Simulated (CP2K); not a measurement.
# AlH3 (SMILES [AlH3]) at GFN2-xTB

Aim: the vertical electron affinity of AlH3 at GFN2-xTB, from 2 runs. 

Program for the calculation: CP2K 2026.2.

4 further runs of the same task are left out: 2 that didn't finish, 2 set aside as unsound or not needed.

## (1) The molecule

The species is AlH3 (4 atoms), meant as a singlet with charge 0. SMILES: `[AlH3]`. The coordinates come from a PBE0-D4/def2-TZVP relaxation.

Bond lengths: Al1–H2 1.586 Å, Al1–H3 1.586 Å, Al1–H4 1.586 Å. Angles: H2–Al1–H3 120.0°, H2–Al1–H4 120.0°, H3–Al1–H4 120.0°.

## (2) A single-point energy at GFN2-xTB

The input, molecule.xyz:

```xyz
4

Al     0.013700    -0.014800    -0.005100
H      0.633200     0.670900     1.283600
H     -1.340800    -0.832000     0.105100
H      0.749400     0.115700    -1.403900
```

The input, qs.inp:

```
&GLOBAL
    PROJECT qs
    RUN_TYPE ENERGY
    PRINT_LEVEL MEDIUM
&END GLOBAL
&FORCE_EVAL
    METHOD QUICKSTEP
    &DFT
        # Quickstep
        &QS
            METHOD XTB
            EPS_DEFAULT 1.0E-10
            &XTB
                GFN_TYPE TBLITE
                &TBLITE
                    METHOD GFN2
                &END TBLITE
                CHECK_ATOMIC_CHARGES F
            &END XTB
        &END QS
        # cluster boundary conditions
        &POISSON
            PERIODIC NONE
            POISSON_SOLVER ANALYTIC
        &END POISSON
        &SCF
            SCF_GUESS ATOMIC
            EPS_SCF 1.0E-06
            MAX_SCF 150
            ADDED_MOS 2
            &DIAGONALIZATION
                ALGORITHM STANDARD
            &END DIAGONALIZATION
            &MIXING
                METHOD DIRECT_P_MIXING
                ALPHA 0.4
            &END MIXING
        &END SCF
        &PRINT
            &MOMENTS
                PERIODIC F
                REFERENCE COM
                MAX_MOMENT 1
            &END MOMENTS
            &MO ON
                ENERGIES T
                OCCUPATION_NUMBERS T
                NDIGITS 6
                &EACH
                    QS_SCF 0
                &END EACH
                ADD_LAST NUMERIC
            &END MO
            &HIRSHFELD OFF
            &END HIRSHFELD
        &END PRINT
    &END DFT
    &SUBSYS
        # box in angstrom
        &CELL
            ABC 12.1 11.5 12.7
            PERIODIC NONE
        &END CELL
        &TOPOLOGY
            COORD_FILE_NAME molecule.xyz
            COORD_FILE_FORMAT XYZ
            &CENTER_COORDINATES
            &END CENTER_COORDINATES
        &END TOPOLOGY
    &END SUBSYS
&END FORCE_EVAL
```

Run with:

```
OMP_NUM_THREADS=1 cp2k.psmp qs.inp > qs.out
```

The log of the run:

```text
CP2K| version string:                                       CP2K version 2026.2
 CP2K| Input file name                                                    qs.inp

 GLOBAL| Basis set file name                                           BASIS_SET
 GLOBAL| Potential file name                                           POTENTIAL
 GLOBAL| Coordinate file name                                       molecule.xyz
 GLOBAL| Method name                                                        CP2K
 GLOBAL| Project name                                                         qs
 GLOBAL| Run type                                                         ENERGY
 GLOBAL| FFT library                                                       FFTW3
 GLOBAL| Diagonalization library                                       ScaLAPACK
 GLOBAL| Global print level                                               MEDIUM
 GLOBAL| Total number of message passing processes                             1
 GLOBAL| Number of threads for this process                                    1
 GLOBAL| CPU model name                                                  UNKNOWN

 CELL| Volume [angstrom^3]:                                          1767.205000
 CELL| Vector a [angstrom]:      12.100     0.000     0.000   |a| =    12.100000
 CELL| Vector b [angstrom]:       0.000    11.500     0.000   |b| =    11.500000
 CELL| Vector c [angstrom]:       0.000     0.000    12.700   |c| =    12.700000
 CELL| Angle (b,c), alpha [degree]:                                    90.000000
 CELL| Angle (a,c), beta  [degree]:                                    90.000000
 CELL| Angle (a,b), gamma [degree]:                                    90.000000
 CELL| Numerically orthorhombic:                                             YES
 CELL| Periodicity                                                          NONE

 GENERATE|  Preliminary Number of Bonds generated:                             0
 GENERATE|  Achieved consistency in connectivity generation.

                  #####   #####        #     #   #     #       #
                 #     # #     #      #    ##### #     #   # #####  ####
                 #     # #           #       #   ###   #       #   #    #
                 #     #  #####     #        #   #  #  #   #   #   ######
                 #   # #       #   #         #   #   # #   #   #   #
                 #    #  #     #  #          #   #  #  # # #   #    #   #
                  #### #  #####  #           #   ###   ##  #   #     ###

                                   GFN2-xTB
                                 Version 0.0
                            Johann V. Pototschnig

 xTB| Parameter file                                             xTB1_parameters
 xTB| Basis expansion STO-NG                                                   6
 xTB| Basis expansion STO-NG for Hydrogen                                      4
 xTB| Repulsive pair potential accuracy                               0.1000E-09
 xTB| Repulsive enhancement factor                                      0.000000
 xTB| Halogen interaction potential                                            T
 xTB| Halogen interaction potential cutoff radius                         20.000
 xTB| Nonbonded interactions                                                   F
 xTB| vdW potential type:                                              DFTD3(BJ)
 xTB| D3 Dispersion: Parameter                                         dftd3.dat
 xTB| Huckel constants ks kp kd                        1.850     2.250     2.000
 xTB| Huckel constants ksp k2sh                                  2.080     2.850
 xTB| Mataga-Nishimoto exponent                                            2.000
 xTB| Repulsion potential exponent                                         1.500
 xTB| Coordination number scaling kcn(s) kcn(p) kc     0.006    -0.003    -0.005
 xTB| Electronegativity scaling                                           -0.007
 xTB| Halogen potential scaling kxr kx2                          1.300     0.440
 xTB| SCC mixer:                                                       AUTO
 xTB| tblite accuracy:                                                 1.000E+00
 xTB| tblite SCC mixer damping:                                            0.400
 xTB| tblite SCC mixer iterations:                                           250
 xTB| tblite SCC mixer memory:                                               250
 xTB| tblite SCC mixer solver:                                         GVD
 xTB| tblite SCC mixer omega0:                                         1.000E-02
 xTB| tblite SCC mixer min weight:                                     1.000E+00
 xTB| tblite SCC mixer max weight:                                     1.000E+05
 xTB| tblite SCC mixer weight factor:                                  1.000E-02

 ATOMIC KIND INFORMATION

  1. Atomic kind: Al                                    Number of atoms:       1

     Orbital Basis Set                                                 Al_STO-4G

       Number of orbital shell sets:                                           3
       Number of orbital shells:                                               3
       Number of primitive Cartesian functions:                               11
       Number of Cartesian basis functions:                                   10
       Number of spherical basis functions:                                    9
       Norm type:                                                              3

     AE Potential information for                                      Aluminium
       Gaussian exponent of the core charge distribution:               1.436369
       Electronic configuration (s p d ...):                       2   1   0   0

  2. Atomic kind: H                                     Number of atoms:       3

     Orbital Basis Set                                                 H _STO-3G

       Number of orbital shell sets:                                           1
       Number of orbital shells:                                               1
       Number of primitive Cartesian functions:                                3
       Number of Cartesian basis functions:                                    1
       Number of spherical basis functions:                                    1
       Norm type:                                                              3

     AE Potential information for                                       Hydrogen
       Gaussian exponent of the core charge distribution:              12.500000
       Electronic configuration (s p d ...):                       1   0   0   0

 MOLECULE KIND INFORMATION

 All atoms are their own molecule, skipping detailed information

 TOTAL NUMBERS AND MAXIMUM NUMBERS

  Total number of            - Atomic kinds:                                   2
                             - Atoms:                                          4
                             - Shell sets:                                     6
                             - Shells:                                         6
                             - Primitive Cartesian functions:                 20
                             - Cartesian basis functions:                     13
                             - Spherical basis functions:                     12

  Maximum angular momentum of the orbital basis functions:                     2

 MODULE QUICKSTEP: ATOMIC COORDINATES IN ANGSTROM

   Atom Kind Element         X             Y             Z       Z(eff)     Mass
      1    1 Al   13      6.359400      5.815750      6.405050   3.0000  26.9815
      2    2 H     1      6.978900      6.501450      7.693750   1.0000   1.0079
      3    2 H     1      5.004900      4.998550      6.515250   1.0000   1.0079
      4    2 H     1      7.095100      5.946250      5.006250   1.0000   1.0079

 SCF PARAMETERS         Density guess:                                    ATOMIC
                        --------------------------------------------------------
                        max_scf:                                             150
                        max_scf_history:                                       0
                        max_diis:                                              4
                        --------------------------------------------------------
                        eps_scf:                                        1.00E-06
                        eps_scf_history:                                0.00E+00
                        eps_diis:                                       1.00E-01
                        eps_eigval:                                     1.00E-05
                        --------------------------------------------------------
                        level_shift [a.u.]:                             0.000000
                        added MOs                                         9    0
                        --------------------------------------------------------
                        Mixing method:                           DIRECT_P_MIXING
                        --------------------------------------------------------
                        Smear method:                                FERMI_DIRAC
                        Electronic temperature [K]:                        300.0
                        Electronic temperature [a.u.]:                  9.50E-04
                        Accuracy threshold:                             1.00E-06
                        --------------------------------------------------------
                        No outer SCF

 PW_GRID| Information for grid number                                          1
 PW_GRID| Cutoff [a.u.]                                                      1.0
 PW_GRID| spherical cutoff:                                                   NO
 PW_GRID|   Bounds   1             -6       5                Points:          12
 PW_GRID|   Bounds   2             -4       4                Points:           9
 PW_GRID|   Bounds   3             -6       5                Points:          12
 PW_GRID| Volume element (a.u.^3)   9.202         Volume (a.u.^3)     11925.6906
 PW_GRID| Grid span                                                    FULLSPACE

 POISSON| Solver                                                        ANALYTIC
 POISSON| Periodicity                                                       NONE

 Extrapolation method: initial_guess

 Number of electrons:                                                          6
 Number of occupied orbitals:                                                  3
 Number of molecular orbitals:                                                12

 Number of orbital functions:                                                 12
 Number of independent orbital functions:                                     12

 SCF WAVEFUNCTION OPTIMIZATION

  Step     Update method      Time    Convergence         Total energy    Change
  ------------------------------------------------------------------------------
     1 TBLite/Diag 0.40E+00    0.0     1.13283087        -2.4763034248 -2.48E+00
     2 TBLite/Diag 0.40E+00    0.0     0.61575264        -2.5853416643 -1.09E-01
     3 TBLite/Diag 0.40E+00    0.0     0.08002624        -2.5871932516 -1.85E-03
     4 TBLite/Diag 0.40E+00    0.0     0.00309712        -2.5871946104 -1.36E-06
     5 TBLite/Diag 0.40E+00    0.0     0.00504492        -2.5871995735 -4.96E-06
     6 TBLite/Diag 0.40E+00    0.0     0.00055796        -2.5871997710 -1.98E-07
     7 TBLite/Diag 0.40E+00    0.0     0.00027293        -2.5871998122 -4.12E-08
     8 TBLite/Diag 0.40E+00    0.0     0.00013328        -2.5871998179 -5.70E-09
     9 TBLite/Diag 0.40E+00    0.0     0.00000301        -2.5871998179 -2.89E-12
    10 TBLite/Diag 0.40E+00    0.0     0.00000032        -2.5871998179 -1.51E-14

  *** SCF run converged in    10 steps ***

  Core Hamiltonian energy:                                     -2.62164866454103
  Repulsive potential energy:                                   0.01438029787032
  Electrostatic energy:                                         0.02108372161256
  Self-consistent dispersion energy:                           -0.00101520162582
  Non-self consistent dispersion energy:                        0.00000002878249
  Correction for halogen bonding:                               0.00000000000000
  Electronic entropic energy:                                  -0.00000000000000
  Fermi energy:                                                -0.26732756152653

  Total energy:                                                -2.58719981790148
  Total energy (extrapolated to T->0):                         -2.58719981790148

 MULLIKEN POPULATION ANALYSIS

  # Atom   Element   Kind        Atomic population                    Net charge
       1     Al         1                 2.563450                      0.436550
       2     H          2                 1.145510                     -0.145510
       3     H          2                 1.145508                     -0.145508
       4     H          2                 1.145531                     -0.145531
 # Total charge                           6.000000                     -0.000000

 TB_DIPOLE| Dipole type                                             non-periodic
 TB_DIPOLE| Ref. Point [Bohr]      12.01756881      10.99011128      12.10379672
 TB_DIPOLE| Moment [a.u.]          -0.00022680       0.00026660       0.00002795
 TB_DIPOLE| Moment [Debye]         -0.00057646       0.00067762       0.00007104
 TB_DIPOLE| Derivative [a.u.]       0.00000000       0.00000000       0.00000000

 MO| EIGENVALUES AND OCCUPATION NUMBERS
 MO|
 MO|  Index      Eigenvalue [a.u.]        Eigenvalue [eV]             Occupation
 MO|      1              -0.521224             -14.183230               2.000000
 MO|      2              -0.423648             -11.528056               2.000000
 MO|      3              -0.423643             -11.527901               2.000000
 MO|      4              -0.233081              -6.342466               0.000000
 MO|      5              -0.227656              -6.194828               0.000000
 MO|      6              -0.207236              -5.639165               0.000000
 MO|      7              -0.207224              -5.638856               0.000000
 MO|      8              -0.154806              -4.212492               0.000000
 MO|      9              -0.154806              -4.212474               0.000000
 MO|     10               0.505652              13.759501               0.000000
 MO|     11               0.795922              21.658143               0.000000
 MO|     12               0.795991              21.660030               0.000000
 MO| Sum:                                                               6.000000
 MO| E(Fermi):           -0.267328 a.u.         -7.274353 eV
 MO| Band gap:            0.190561 a.u.          5.185435 eV

 ENERGY| Total FORCE_EVAL ( QS ) energy [hartree]             -2.587199817901477

 MEMORY| Estimated peak process memory [MiB]                                 139

 -------------------------------------------------------------------------------
 ----                             MULTIGRID INFO                            ----
 -------------------------------------------------------------------------------
 total grid count     :           210              cutoff [a.u.]            1.00

 -------------------------------------------------------------------------------
 -                                                                             -
 -                                T I M I N G                                  -
 -                                                                             -
 -------------------------------------------------------------------------------
 SUBROUTINE                       CALLS  ASD         SELF TIME        TOTAL TIME
                                MAXIMUM       AVERAGE  MAXIMUM  AVERAGE  MAXIMUM
 CP2K                                 1  1.0    0.002    0.002    0.017    0.017
 qs_energies                          1  2.0    0.000    0.000    0.011    0.011
 scf_env_do_scf                       1  3.0    0.000    0.000    0.009    0.009
 scf_env_do_scf_inner_loop           10  4.0    0.001    0.001    0.009    0.009
 qs_scf_new_mos                      10  5.0    0.000    0.000    0.007    0.007
 calculate_dm_sparse                 11  6.0    0.000    0.000    0.005    0.005
 cp_dbcsr_plus_fm_fm_t               11  7.0    0.000    0.000    0.004    0.004
 dbcsr_multiply_generic              11  8.0    0.000    0.000    0.003    0.003
 qs_init_subsys                       1  2.0    0.001    0.001    0.002    0.002
 make_m2s                            22  9.0    0.000    0.000    0.002    0.002
 copy_dbcsr_to_fm                    21  6.3    0.000    0.000    0.002    0.002
 topology_control                     1  2.0    0.000    0.000    0.001    0.001
 dbcsr_complete_redistribute         43  8.2    0.001    0.001    0.001    0.001
 qs_diis_b_step                       9  6.0    0.000    0.000    0.001    0.001
 init_scf_run                         1  3.0    0.000    0.000    0.001    0.001
 -------------------------------------------------------------------------------

 -------------------------------------------------------------------------------
```

Run time: 0.2 s. Hardware: 1 thread of Arm Neoverse V2, shared host.

[end of part 1 of 2]
